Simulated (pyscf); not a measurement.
HO–Si(OH)(OH)–F + hydrogen chloride (HCl) → HO–Si(OH)(OH)–F + hydrogen chloride (HCl) (four-centre exchange; singlet surface; H–O, Cl–H broken, H–O, Cl–H formed). Structures and frequencies: ωB97X-D3(BJ)/def2-SVP in PySCF. Energies in kcal/mol from the separated reactants.

| level | barrier | reaction energy |
|---|---|---|
| ωB97X-D3(BJ)/def2-TZVP | 29.7 | 0.0 |
| PBE/def2-TZVP | 24.1 | 0.0 |
| r²SCAN/def2-TZVP | (withheld) | 0.0 |
| B3LYP-D3(BJ)/def2-TZVP | (withheld) | 0.0 |
| PBE0-D3(BJ)/def2-TZVP | 26.1 | 0.0 |
| M06-2X/def2-TZVP | 28.8 | 0.0 |

Problem. Fill in the missing entries.

Solution. 
- r²SCAN/def2-TZVP, barrier: 25.6
- B3LYP-D3(BJ)/def2-TZVP, barrier: 27.4

The functionals in the table span 5.6 kcal/mol in this barrier, from PBE to ωB97X-D3(BJ). On the reactant side the descent ends in a complex (not fully relaxed), 6.3 kcal/mol under the separated species and 36.1 kcal/mol under the saddle at ωB97X-D3(BJ)/def2-TZVP. On the product side the descent ends in a complex, 5.0 kcal/mol under the separated species and 34.7 kcal/mol under the saddle at ωB97X-D3(BJ)/def2-TZVP. This is the saddle that the search found; another between the same sides may lie lower.
